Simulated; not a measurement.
Spin states of water, started from a rough parent molecule geometry. Each multiplicity (1, 3) was relaxed separately from this start (or a copy with other small noise):

```xyz
3

O      0.0001     0.4190    -0.0009
H     -0.7873    -0.1993    -0.0085
H      0.7872    -0.2196     0.0094
```

Charge 0. Energies are electronic, without zero-point terms. Runs at multiplicity 5 are not shown (unconverged, doubtful or too high), so this orders the listed states alone. The multiplicity alone is fixed; the spatial state is the one that the search reached.

Results with frozen-core CCSD(T)/cc-pVDZ (restricted for the singlet, unrestricted otherwise):

```json
[
 {"state": "singlet", "ΔE (kcal/mol)": "0.0", "<S²> of the reference": "0.00", "point group": "C2v", "bonding": "same bonds", "Hessian": "minimum"},
 {"state": "triplet", "ΔE (kcal/mol)": "114.4", "<S²> of the reference": "2.00", "point group": "Cs", "bonding": "complex of HO + H (closest contact O···H 2.9 Å), [H].[OH]", "Hessian": "minimum of the loosely bound pieces"}
]
```

- singlet: Distances (Å): O1–H2 0.966, O1–H3 0.966; angles (°): H2–O1–H3 101.9.
- triplet: Bonds (Å): O1–H2 0.980; closest contact between the pieces: O1···H3 2.94.

triplet: Which piece holds the spin is not read from the run.
triplet: Distances between the pieces and their soft modes are only loosely converged.
